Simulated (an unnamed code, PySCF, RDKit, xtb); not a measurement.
# CH4FNO3: a search for the lowest isomer, part 2 of 2

Task: start from the formula CH4FNO3, draw up candidate structures, narrow them down in stages, and characterise the one that lies lowest at 1000 K.

xtb, the unnamed code and PySCF; isolated molecules. The steps go on from the part before.

## 12. Free energies and the winner

Energies in kcal/mol from c432a; G adds the thermal terms to the CCSD(T)/def2-SVP + MP2/def2-TZVPP - MP2/def2-SVP energy. The columns left of the relaxed level are at the tight-binding geometries.

```csv
label,SMILES,spin,GFN2-xTB,HF/STO-3G,r2SCAN-D4/def2-SVP,B3LYP-D3(BJ)/6-311G**,HF/def2-SVP,MP2/def2-SVP,CCSD(T)/def2-SVP + MP2/def2-TZVPP - MP2/def2-SVP,G,share at equilibrium,T1
c432a,NOC(O)(O)F,singlet,0.0,0.0,0.0,0.0,0.0,0.0,0.0,0.0,56.9 %,0.011
c432b,NOC(O)(O)F,singlet,2.1,0.4,3.7,3.7,2.1,3.6,2.9,2.1,19.8 %,0.011
c302b,ONC(O)(O)F,singlet,0.6,6.5,2.1,0.8,1.0,0.6,0.2,2.2,18.9 %,0.011
c302c,ONC(O)(O)F,singlet,3.2,9.4,4.5,4.1,3.8,3.9,3.3,5.1,4.3 %,0.011
```

Lowest found: c432a, `NOC(O)(O)F`, a singlet of point group C1. Bond lengths: C1–F2 1.401 Å, C1–O4 1.396 Å, N3–O4 1.440 Å, C1–O5 1.364 Å, C1–O6 1.353 Å, N3–H7 1.019 Å, N3–H8 1.016 Å, O5–H9 0.972 Å, O6–H10 0.964 Å. Some angles: F2–C1–O4 106.5°, F2–C1–O5 108.2°, F2–C1–O6 109.9°, O4–C1–O5 114.0°, O4–C1–O6 106.4°, O5–C1–O6 111.7°, C1–O4–N3 107.5°, O4–N3–H7 105.0°, O4–N3–H8 102.8°, C1–O5–H9 105.1°.

```xyz
10

C    -1.4872   -1.1292   -0.2443
F    -1.4039   -1.0333   -1.6400
N     0.5810   -0.1828    0.0033
O    -0.1927   -1.3788    0.2151
O    -2.0307    0.0280    0.2302
O    -2.2289   -2.2073    0.1001
H     1.1567   -0.3820   -0.8133
H     1.1954   -0.1667    0.8122
H    -1.3354    0.6980    0.1219
H    -3.1290   -1.8950    0.2437
```

## 13. Density, orbitals and dipole (PBE0/def2-SVPD)

Input file input.yaml:

```yaml
crystal:
  periodic: [false, false, false]
  atoms:
    - symbol: C
      position_ang: [-1.487248, -1.129232, -0.244300]
    - symbol: F
      position_ang: [-1.403894, -1.033271, -1.639996]
    - symbol: N
      position_ang: [0.580981, -0.182767, 0.003255]
    - symbol: O
      position_ang: [-0.192742, -1.378809, 0.215074]
    - symbol: O
      position_ang: [-2.030742, 0.028029, 0.230165]
    - symbol: O
      position_ang: [-2.228871, -2.207283, 0.100090]
    - symbol: H
      position_ang: [1.156659, -0.382041, -0.813251]
    - symbol: H
      position_ang: [1.195439, -0.166654, 0.812170]
    - symbol: H
      position_ang: [-1.335401, 0.697962, 0.121913]
    - symbol: H
      position_ang: [-3.128990, -1.895023, 0.243660]
basis:
  gaussian: {orbitals: def2-SVPD}
hamiltonian: {xc: {name: PBE0}}
output: {forces: true, orbitals: {seedname: orbitals}}
```

Command:

```console
$ dft run input.yaml --threads 2 --pin off --max-ram 4350MiB --events-out events.jsonl --progress --plain --runs-dir runs
```

Output (excerpt; [...] marks lines left out):

```text
Warning: RAYON_NUM_THREADS=2 ignored (pool sized by the plan → 2); use --threads N
Functional definition: PBE0
  name "PBE0"
[...]
1340 factors; their error is unknown
[...]
mean field -11429.49347640 eV, -420.0261380686 hartree, gradient 7.3e-5 eV, S^2 0.000000; 0 other end points of the search recorded, 0 dependent functions left out
[...]
reference -11429.49351171 eV, -420.0261393665 hartree; 25, 25 occupied and 139, 139 virtual orbitals, 1340 factors
[...]
Atom 5 at    -2.228871    -2.207283     0.100090 Å, force     0.147838     0.421087    -0.150362 eV/Å
Atom 6 at     1.156659    -0.382041    -0.813251 Å, force     0.016739    -0.003383    -0.067806 eV/Å
Atom 7 at     1.195439    -0.166654     0.812170 Å, force     0.021353     0.051738     0.048904 eV/Å
Atom 8 at    -1.335401     0.697962     0.121913 Å, force    -0.009477     0.035016     0.027169 eV/Å
Atom 9 at    -3.128990    -1.895023     0.243660 Å, force    -0.025856    -0.088150     0.015941 eV/Å
Dipole moment:     0.350781     0.349734     0.191571 e Å
```

Run time: 4.5 s. Hardware: 2 threads of Arm Neoverse V2, shared host.

## 14. Frequencies after a tight-binding relaxation (GFN2-xTB)

Input file start.xyz:

```xyz
10
c432a
C     -1.487248    -1.129232    -0.244300
F     -1.403894    -1.033271    -1.639996
N      0.580981    -0.182767     0.003255
O     -0.192742    -1.378809     0.215074
O     -2.030742     0.028029     0.230165
O     -2.228871    -2.207283     0.100090
H      1.156659    -0.382041    -0.813251
H      1.195439    -0.166654     0.812170
H     -1.335401     0.697962     0.121913
H     -3.128990    -1.895023     0.243660
```

Command:

```console
$ xtb start.xyz --gfn 2 --ohess tight
```

Output (excerpt; [...] marks lines left out):

```text
[...]
         ::                     SUMMARY                     ::
         :::::::::::::::::::::::::::::::::::::::::::::::::::::
         :: total energy             -23.999608725920 Eh    ::
         :: gradient norm              0.000434425331 Eh/a0 ::
         :: HOMO-LUMO gap              8.328473089732 eV    ::
         ::.................................................::
         :: SCC energy               -24.108069242590 Eh    ::
         :: -> isotropic ES            0.091340440448 Eh    ::
         :: -> anisotropic ES         -0.014024351933 Eh    ::
         :: -> anisotropic XC         -0.003007165924 Eh    ::
         :: -> dispersion             -0.004556656464 Eh    ::
         :: repulsion energy           0.108460516670 Eh    ::
         :: add. restraining           0.000000000000 Eh    ::
         :: total charge               0.000000000000 e     ::
         :::::::::::::::::::::::::::::::::::::::::::::::::::::
[...]
          | TOTAL ENERGY              -23.999608725920 Eh   |
          | TOTAL ENTHALPY            -23.926370520654 Eh   |
          | TOTAL FREE ENERGY         -23.964351266537 Eh   |
          | GRADIENT NORM               0.000434395569 Eh/α |
[...]
```

## 15. Electronic excitations (TD-B3LYP/def2-SVPD)

An in-house driver calls PySCF's response routines at TD-B3LYP/def2-SVPD; it has no typed input.

Output:

```text
coarse grid: 8976 points
cycle   1  E = -420.1729211269  dE =  9.870e-01  |g| = 1.086e+00  |ddm| = 3.762e+00
cycle   2  E = -419.9227298896  dE =  2.502e-01  |g| = 1.633e+00  |ddm| = 3.398e+00
cycle   3  E = -420.3816087515  dE = -4.589e-01  |g| = 9.256e-02  |ddm| = 1.946e+00
cycle   4  E = -420.3825294763  dE = -9.207e-04  |g| = 6.439e-02  |ddm| = 1.770e-01
cycle   5  E = -420.3832811009  dE = -7.516e-04  |g| = 1.355e-02  |ddm| = 6.950e-02
cycle   6  E = -420.3833106976  dE = -2.960e-05  |g| = 4.770e-03  |ddm| = 2.075e-02
cycle   7  E = -420.3833150513  dE = -4.354e-06  |g| = 7.778e-04  |ddm| = 4.756e-03
final grid: 88920 points
cycle   8  E = -420.4574246413  dE = -3.568e-05  |g| = 5.750e-03  |ddm| = 7.414e-02
cycle   9  E = -420.4574162903  dE =  8.351e-06  |g| = 9.035e-03  |ddm| = 1.324e-02
cycle  10  E = -420.4574305331  dE = -1.424e-05  |g| = 4.462e-04  |ddm| = 7.823e-03
cycle  11  E = -420.4574305552  dE = -2.205e-08  |g| = 3.090e-04  |ddm| = 7.611e-04
cycle  12  E = -420.4574305722  dE = -1.702e-08  |g| = 5.869e-05  |ddm| = 3.146e-04
cycle  13  E = -420.4574305727  dE = -5.255e-10  |g| = 2.207e-05  |ddm| = 7.131e-05
converged SCF energy = -420.4574305727

Static polarisability (au): isotropic 39.447, principal 34.962 36.345 47.034

Singlet excitations
state   eV       nm        f      main configurations
  1   7.0772    175.2   0.02066   H->L 0.90, H->L+1 0.09
  2   7.4698    166.0   0.01255   H->L+1 0.77, H->L 0.09
  3   8.0680    153.7   0.01426   H-1->L 0.71, H-2->L 0.17
  4   8.2225    150.8   0.00297   H-2->L 0.37, H-1->L+1 0.28, H-2->L+1 0.22
  5   8.2812    149.7   0.02118   H->L+2 0.57, H-2->L+1 0.16, H->L+3 0.08
  6   8.4005    147.6   0.00709   H-1->L+1 0.38, H-2->L+1 0.30
  7   8.4443    146.8   0.00758   H-2->L 0.39, H-1->L+1 0.23, H-2->L+1 0.21
  8   8.6928    142.6   0.00464   H->L+3 0.69, H->L+4 0.16, H->L+2 0.09

Triplet excitations (Tamm-Dancoff, eV): 6.4882 6.9474 7.5406
```

The roots found:

| excited state | energy (eV) | strength |
| --- | --- | --- |
| 1 | 7.077 | 0.0207 |
| 2 | 7.470 | 0.0126 |
| 3 | 8.068 | 0.0143 |
| 4 | 8.223 | 0.0030 |
| 5 | 8.281 | 0.0212 |
| 6 | 8.400 | 0.0071 |
| 7 | 8.444 | 0.0076 |
| 8 | 8.693 | 0.0046 |

## 16. NMR shieldings (GIAO PBE0/pcSseg-1)

An in-house driver calls PySCF's response routines at GIAO PBE0/pcSseg-1; it has no typed input.

Output:

```text
coarse grid: 8976 points
cycle   1  E = -420.0108936664  dE =  1.016e+00  |g| = 1.063e+00  |ddm| = 2.683e+00
cycle   2  E = -419.8579012910  dE =  1.530e-01  |g| = 1.463e+00  |ddm| = 1.205e+00
cycle   3  E = -420.2013324230  dE = -3.434e-01  |g| = 7.986e-02  |ddm| = 7.090e-01
cycle   4  E = -420.2021634834  dE = -8.311e-04  |g| = 4.566e-02  |ddm| = 6.499e-02
cycle   5  E = -420.2025017336  dE = -3.383e-04  |g| = 1.399e-02  |ddm| = 2.822e-02
cycle   6  E = -420.2025342722  dE = -3.254e-05  |g| = 3.508e-03  |ddm| = 9.644e-03
cycle   7  E = -420.2025364197  dE = -2.147e-06  |g| = 6.144e-04  |ddm| = 2.314e-03
final grid: 88920 points
cycle   8  E = -420.2711129011  dE = -2.512e-05  |g| = 1.205e-02  |ddm| = 1.733e-02
cycle   9  E = -420.2710828263  dE =  3.007e-05  |g| = 1.789e-02  |ddm| = 1.391e-02
cycle  10  E = -420.2711368294  dE = -5.400e-05  |g| = 1.260e-03  |ddm| = 8.644e-03
cycle  11  E = -420.2711370920  dE = -2.626e-07  |g| = 2.997e-04  |ddm| = 8.102e-04
cycle  12  E = -420.2711371057  dE = -1.368e-08  |g| = 3.941e-05  |ddm| = 1.550e-04
cycle  13  E = -420.2711371059  dE = -2.383e-10  |g| = 1.635e-05  |ddm| = 3.304e-05
converged SCF energy = -420.2711371059

GIAO shielding tensors (ppm)
atom      isotropic    diamagn.    paramagn.     s11        s22        s33       span
  0 C       54.121     235.753    -181.632     44.897     50.948     66.517     21.620
  1 F      232.589     475.642    -243.052    145.832    182.610    369.326    223.493
  2 N      127.941     312.948    -185.007     32.383     95.842    255.597    223.214
  3 O      156.439     394.168    -237.729    123.799    158.794    186.724     62.925
  4 O      223.178     392.900    -169.722    163.294    211.614    294.625    131.331
  5 O      224.289     384.069    -159.780    178.963    204.706    289.199    110.237
  6 H       26.420      30.705      -4.286     21.191     23.419     34.649     13.457
  7 H       26.532      30.982      -4.451     21.619     23.418     34.558     12.939
  8 H       25.640      31.902      -6.263     16.526     25.044     35.349     18.822
  9 H       28.375      27.903       0.472     20.843     25.093     39.189     18.347
```

Isotropic shieldings, averaged over atoms that the bond graph makes equivalent (absolute, not shifts):

```csv
atoms,shielding (ppm)
C1,54.1
F2,232.6
N3,127.9
O4,156.4
"O5, O6",223.7
"H7, H8",26.48
"H9, H10",27.01
```

## 17. The cation at the same geometry (PBE0/def2-SVPD)

Edit input.yaml of step 13 so:

```diff
@@ -25,3 +25,4 @@
   gaussian: {orbitals: def2-SVPD}
+total_charge: 1
+magnetization: {spin_polarized: true, initial_magnetization: 1}
 hamiltonian: {xc: {name: PBE0}}
-output: {forces: true, orbitals: {seedname: orbitals}}
```

Command:

```console
$ dft run input.yaml --threads 2 --pin off --max-ram 4350MiB --events-out events.jsonl --progress --plain --runs-dir runs
```

Output (excerpt; [...] marks lines left out):

```text
Warning: RAYON_NUM_THREADS=2 ignored (pool sized by the plan → 2); use --threads N
[... 2 set-up lines as earlier in the session ...]
[...]
1340 factors; their error is unknown
[...]
mean field -11418.53405581 eV, -419.6233867907 hartree, gradient 2.2e-5 eV, S^2 0.756071; 5 other end points of the search recorded, 0 dependent functions left out
reference -11418.53409369 eV, -419.6233881826 hartree; 25, 24 occupied and 139, 140 virtual orbitals, 1340 factors
Total energy: -11418.53409369 eV, -419.6233881826 hartree
```

It took 13 s on 2 threads of Arm Neoverse V2, shared host; peak memory 0.51 GiB.

Difference from the parent: 10.96 eV.

## 18. The anion at the same geometry (PBE0/def2-SVPD)

Input file input.yaml:

```yaml
crystal:
  periodic: [false, false, false]
  atoms:
    - {symbol: C, position_ang: [-1.487248, -1.129232, -0.244300]}
    - {symbol: F, position_ang: [-1.403894, -1.033271, -1.639996]}
    - {symbol: N, position_ang: [0.580981, -0.182767, 0.003255]}
    - {symbol: O, position_ang: [-0.192742, -1.378809, 0.215074]}
    - {symbol: O, position_ang: [-2.030742, 0.028029, 0.230165]}
    - {symbol: O, position_ang: [-2.228871, -2.207283, 0.100090]}
    - {symbol: H, position_ang: [1.156659, -0.382041, -0.813251]}
    - {symbol: H, position_ang: [1.195439, -0.166654, 0.812170]}
    - {symbol: H, position_ang: [-1.335401, 0.697962, 0.121913]}
    - {symbol: H, position_ang: [-3.128990, -1.895023, 0.243660]}
basis:
  gaussian: {orbitals: def2-SVPD}
total_charge: -1
magnetization: {spin_polarized: true, initial_magnetization: 1}
scf: {lower_state_search: "off"}
hamiltonian: {xc: pbe0}
```

Command:

```console
$ dft run input.yaml --threads 2 --pin off --max-ram 4350MiB --events-out events.jsonl --progress --plain --runs-dir runs
```

Output (excerpt; [...] marks lines left out):

```text
Warning: RAYON_NUM_THREADS=2 ignored (pool sized by the plan → 2); use --threads N
[... 2 set-up lines as earlier in the session ...]
[...]
1340 factors; their error is unknown
[...]
mean field -11427.96925276 eV, -419.9701238832 hartree, gradient 5.9e-6 eV, S^2 0.750452; 0 other end points of the search recorded, 0 dependent functions left out
reference -11427.96928286 eV, -419.9701249893 hartree; 26, 25 occupied and 138, 139 virtual orbitals, 1340 factors
Total energy: -11427.96928286 eV, -419.9701249893 hartree
Checks for a lower state left out: stability, starts, cluster_reference, orbital_swaps, neighbouring_geometries, increment
```

Run time: 6 s. Hardware: 2 threads of Arm Neoverse V2, shared host.

Parent less the species with the added electron: -1.52 eV. The extra electron isn't bound at this geometry, so the number measures the basis, not the molecule.

## 19. The triplet at the same geometry (PBE0/def2-SVPD)

Edit input.yaml of step 18 so:

```diff
@@ -5,3 +5,3 @@
     - {symbol: F, position_ang: [-1.403894, -1.033271, -1.639996]}
-    - {symbol: N, position_ang: [0.580981, -0.182767, 0.003255]}
+    - {symbol: "N", position_ang: [0.580981, -0.182767, 0.003255]}
     - {symbol: O, position_ang: [-0.192742, -1.378809, 0.215074]}
@@ -15,5 +15,3 @@
   gaussian: {orbitals: def2-SVPD}
-total_charge: -1
-magnetization: {spin_polarized: true, initial_magnetization: 1}
-scf: {lower_state_search: "off"}
+magnetization: {spin_polarized: true, initial_magnetization: 2}
 hamiltonian: {xc: pbe0}
```

Command:

```console
$ dft run input.yaml --threads 2 --pin off --max-ram 4350MiB --events-out events.jsonl --progress --plain --runs-dir runs
```

Output (excerpt; [...] marks lines left out):

```text
Warning: RAYON_NUM_THREADS=2 ignored (pool sized by the plan → 2); use --threads N
[... 2 set-up lines as earlier in the session ...]
[...]
1340 factors; their error is unknown
[...]
mean field -11422.88104151 eV, -419.7831355686 hartree, gradient 2.8e-5 eV, S^2 2.008283; 4 other end points of the search recorded, 0 dependent functions left out
reference -11422.88107955 eV, -419.7831369667 hartree; 26, 24 occupied and 138, 140 virtual orbitals, 1340 factors
Total energy: -11422.88107955 eV, -419.7831369667 hartree
```

It took 11 s on 2 threads of Arm Neoverse V2, shared host; peak memory 0.5 GiB.

It lies 6.61 eV above the singlet.

## 20. Summary of results

This closing draws on all 2 parts.

| quantity | value |
| --- | --- |
| lowest structure found | NOC(O)(O)F, singlet, C1 |
| next finalist | NOC(O)(O)F, singlet, 2.1 kcal/mol higher in G |
| share at equilibrium, among the finalists | 56.9 % |
| funnel | 43 starts, 35 minima at GFN2-xTB, 12 screening runs, 5 relaxed, 4 ranked |
| harmonic wavenumbers, lowest and highest (B3LYP-D3(BJ)/6-311G**) | 86 and 3840 cm⁻¹ |
| rotational constants, same geometry | 0.1808, 0.1036, 0.1022 cm⁻¹ |
| dipole moment (PBE0/def2-SVPD) | 2.55 D |
| HOMO energy (PBE0/def2-SVPD) | -8.47 eV |
| LUMO energy (PBE0/def2-SVPD) | 0.37 eV |
| HOMO–LUMO gap (PBE0/def2-SVPD) | 8.84 eV |
| lowest excitation (TD-B3LYP/def2-SVPD) | 7.08 eV (f = 0.021) |
| strongest of the states computed, same level | 8.28 eV (f = 0.021) |
| lowest triplet excitation, same level, Tamm-Dancoff | 6.49 eV |
| vertical ionisation energy | 10.96 eV |
| vertical electron affinity | -1.52 eV (unbound: the value depends on the basis) |
| vertical triplet less singlet | +6.61 eV |

What this shows: `NOC(O)(O)F` comes out lowest. The next finalist is drawn with the same bonds. GFN2-xTB, HF/STO-3G, r2SCAN-D4/def2-SVP, B3LYP-D3(BJ)/6-311G**, HF/def2-SVP and MP2/def2-SVP already put its bonding pattern lowest among the structures in one piece. 5 minima inside the window were never screened. A loose complex, O.O=C(F)NO, lay +0.4 kcal/mol from the best structure in one piece at the screening level; it was neither relaxed nor ranked, and may be the true minimum. Lowest found is not proven lowest: the search is finite, and each finalist counts with one conformer. Patterns outside the rules of the enumeration were met only by chance.
